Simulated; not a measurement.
Born–Oppenheimer molecular dynamics of CH₆Al (8 atoms, charge 0, multiplicity 2). It starts at the highest image of a converged band. Of that band: A vibrational analysis at the climbing image gives one clearly imaginary mode, 373i cm⁻¹, and a faint second one (23i cm⁻¹) that may be numerical noise or a soft torsion: probably a first-order saddle point.

Theory: UKS PBE0/def2-SVP.

```json
{
  "ensemble": "NVE (velocity Verlet)",
  "time step": "0.5 fs",
  "steps asked": "200",
  "starting velocities drawn for": "100 K",
  "seed": "6255"
}
```

Frames 2.5 fs apart, positions in Å, forces in eV/Å.

Velocities at 55 fs (Å/ps):

```
Al -2.05 -2.03 -5.22
H 13.89 41.97 101.12
C -0.10 -0.71 2.29
H 12.24 8.51 -5.88
H -7.27 8.42 10.57
H -4.61 0.73 1.54
H 27.68 14.86 23.23
H 14.08 -11.71 -18.18
```

```xyz
8
Properties=species:S:1:pos:R:3:forces:R:3 time_fs=55 energy_less_start_eV=-0.761 T=1072
Al -0.063 -0.074 -0.132 0.24 0.12 -0.14
H 0.455 0.173 2.815 -0.34 0.69 1.55
C 1.744 0.060 -0.956 -0.52 -0.05 -0.61
H 2.088 -0.954 -1.220 0.12 0.03 0.04
H 1.664 0.644 -1.901 -0.01 -0.18 0.27
H 2.521 0.535 -0.355 0.22 0.09 0.35
H -1.200 0.912 -0.712 -0.05 -0.02 0.06
H 0.307 0.514 3.549 0.33 -0.68 -1.52
8
Properties=species:S:1:pos:R:3:forces:R:3 time_fs=57.5 energy_less_start_eV=-0.471 T=707
Al -0.067 -0.079 -0.145 0.57 -0.30 0.08
H 0.506 0.249 3.009 1.80 -2.68 -5.54
C 1.742 0.059 -0.951 -0.29 -0.02 -0.15
H 2.122 -0.933 -1.234 0.08 -0.09 -0.01
H 1.646 0.661 -1.869 0.01 0.00 -0.08
H 2.515 0.540 -0.340 0.05 0.04 0.25
H -1.136 0.953 -0.654 -0.42 0.36 -0.12
H 0.326 0.514 3.563 -1.79 2.68 5.57
8
Properties=species:S:1:pos:R:3:forces:R:3 time_fs=60 energy_less_start_eV=-0.447 T=678
Al -0.071 -0.085 -0.158 0.57 -0.37 0.17
H 0.616 0.228 3.001 -1.31 1.48 3.06
C 1.740 0.057 -0.948 0.25 -0.05 0.34
H 2.161 -0.917 -1.248 -0.04 0.01 0.01
H 1.628 0.678 -1.842 0.04 0.15 -0.32
H 2.512 0.547 -0.312 -0.37 -0.15 -0.07
H -1.095 1.013 -0.603 -0.45 0.41 -0.12
H 0.286 0.612 3.781 1.31 -1.49 -3.06
8
Properties=species:S:1:pos:R:3:forces:R:3 time_fs=62.5 energy_less_start_eV=-0.631 T=911
Al -0.073 -0.091 -0.170 0.16 -0.08 0.05
H 0.663 0.276 3.137 -1.19 1.20 2.42
C 1.738 0.054 -0.943 0.30 0.03 -0.02
H 2.197 -0.901 -1.261 -0.16 0.11 0.04
H 1.614 0.702 -1.831 0.13 -0.05 -0.02
H 2.489 0.547 -0.285 -0.32 -0.08 -0.07
H -1.080 1.095 -0.557 -0.11 0.07 0.02
H 0.310 0.640 3.855 1.19 -1.21 -2.42
8
Properties=species:S:1:pos:R:3:forces:R:3 time_fs=65 energy_less_start_eV=-0.317 T=528
Al -0.075 -0.098 -0.183 -0.25 0.30 -0.06
H 0.669 0.368 3.362 3.95 -3.42 -6.35
C 1.737 0.052 -0.938 -0.09 0.12 -0.56
H 2.224 -0.879 -1.272 -0.15 -0.01 0.03
H 1.607 0.723 -1.821 0.19 -0.23 0.24
H 2.449 0.543 -0.262 0.06 0.18 0.21
H -1.072 1.182 -0.511 0.24 -0.36 0.14
H 0.373 0.624 3.840 -3.94 3.42 6.35
8
Properties=species:S:1:pos:R:3:forces:R:3 time_fs=67.5 energy_less_start_eV=-0.573 T=838
Al -0.078 -0.104 -0.195 -0.45 0.52 -0.08
H 0.802 0.349 3.384 -1.73 1.29 2.27
C 1.736 0.051 -0.935 -0.17 0.14 -0.32
H 2.242 -0.858 -1.282 -0.05 -0.18 0.02
H 1.611 0.732 -1.799 0.15 -0.03 0.02
H 2.410 0.548 -0.228 0.13 0.16 0.20
H -1.050 1.247 -0.457 0.39 -0.60 0.16
H 0.311 0.719 4.027 1.73 -1.29 -2.28
8
Properties=species:S:1:pos:R:3:forces:R:3 time_fs=70 energy_less_start_eV=-0.472 T=710
Al -0.081 -0.108 -0.208 -0.43 0.48 -0.04
H 0.865 0.381 3.493 -2.12 1.48 2.48
C 1.735 0.050 -0.934 0.15 0.12 0.31
H 2.257 -0.847 -1.290 -0.02 -0.13 0.11
H 1.624 0.740 -1.777 0.09 0.25 -0.30
H 2.378 0.561 -0.184 -0.11 -0.14 -0.19
H -1.006 1.279 -0.393 0.33 -0.56 0.13
H 0.319 0.763 4.128 2.12 -1.48 -2.48
8
Properties=species:S:1:pos:R:3:forces:R:3 time_fs=72.5 energy_less_start_eV=-0.414 T=640
Al -0.085 -0.112 -0.221 -0.22 0.17 -0.02
H 0.833 0.480 3.715 4.74 -3.00 -4.58
C 1.734 0.050 -0.932 0.21 0.20 0.16
H 2.270 -0.843 -1.292 -0.06 0.04 0.20
H 1.642 0.760 -1.770 0.09 0.08 -0.11
H 2.340 0.567 -0.149 -0.09 -0.25 -0.30
H -0.943 1.278 -0.322 0.08 -0.24 0.08
H 0.421 0.740 4.115 -4.74 2.99 4.58
8
Properties=species:S:1:pos:R:3:forces:R:3 time_fs=75 energy_less_start_eV=-0.726 T=1028
Al -0.090 -0.116 -0.234 0.07 -0.29 -0.04
H 0.966 0.476 3.785 -1.61 0.91 1.25
C 1.734 0.051 -0.930 -0.09 0.30 -0.46
H 2.281 -0.838 -1.282 -0.04 0.05 0.18
H 1.666 0.785 -1.768 0.09 -0.25 0.23
H 2.299 0.559 -0.130 0.21 -0.05 0.02
H -0.876 1.263 -0.245 -0.24 0.25 0.07
H 0.359 0.819 4.254 1.61 -0.91 -1.26
8
Properties=species:S:1:pos:R:3:forces:R:3 time_fs=77.5 energy_less_start_eV=-0.371 T=582
Al -0.095 -0.120 -0.247 0.22 -0.53 -0.10
H 1.057 0.494 3.880 -2.96 1.58 2.01
C 1.733 0.053 -0.929 -0.25 0.22 -0.41
H 2.289 -0.830 -1.262 0.05 -0.09 0.07
H 1.695 0.796 -1.755 0.05 -0.19 0.12
H 2.269 0.548 -0.110 0.34 0.07 0.22
H -0.822 1.262 -0.164 -0.41 0.52 0.11
H 0.338 0.877 4.367 2.96 -1.58 -2.02
8
Properties=species:S:1:pos:R:3:forces:R:3 time_fs=80 energy_less_start_eV=-0.632 T=900
Al -0.099 -0.125 -0.260 0.09 -0.23 -0.09
H 1.000 0.591 4.077 3.64 -1.80 -2.04
C 1.732 0.057 -0.930 0.04 0.01 0.38
H 2.300 -0.827 -1.238 0.03 -0.12 -0.01
H 1.727 0.797 -1.736 0.03 0.15 -0.27
H 2.257 0.540 -0.081 0.09 -0.07 -0.09
H -0.792 1.290 -0.077 -0.27 0.25 0.10
H 0.466 0.855 4.377 -3.64 1.80 2.03
8
Properties=species:S:1:pos:R:3:forces:R:3 time_fs=82.5 energy_less_start_eV=-0.813 T=1134
Al -0.103 -0.131 -0.274 -0.16 0.33 0.00
H 1.104 0.611 4.194 -0.65 0.29 0.27
C 1.730 0.060 -0.929 0.38 -0.07 0.60
H 2.312 -0.830 -1.214 -0.11 0.03 -0.05
H 1.761 0.806 -1.732 0.02 0.12 -0.24
H 2.251 0.528 -0.055 -0.10 -0.13 -0.32
H -0.777 1.332 0.015 -0.03 -0.28 0.00
H 0.433 0.910 4.468 0.65 -0.29 -0.28
```

Of the whole run (100 fs, mean temperature of the second half 816 K): The conserved energy stayed within 2.1 meV per atom of its start (net change 0.33 meV per atom), so the integration is sound. The kinetic energy rose, since the run started high on the potential surface and went downhill. It ends in pieces (CH4Al + H + H), so much of that is their flight and rotation, not heat. A run of 0.1 ps of so small a system gives no equilibrium averages.

The run took 7.6 min on 1 thread of Arm Neoverse V1, on a shared host, peak memory 0.12 GiB.
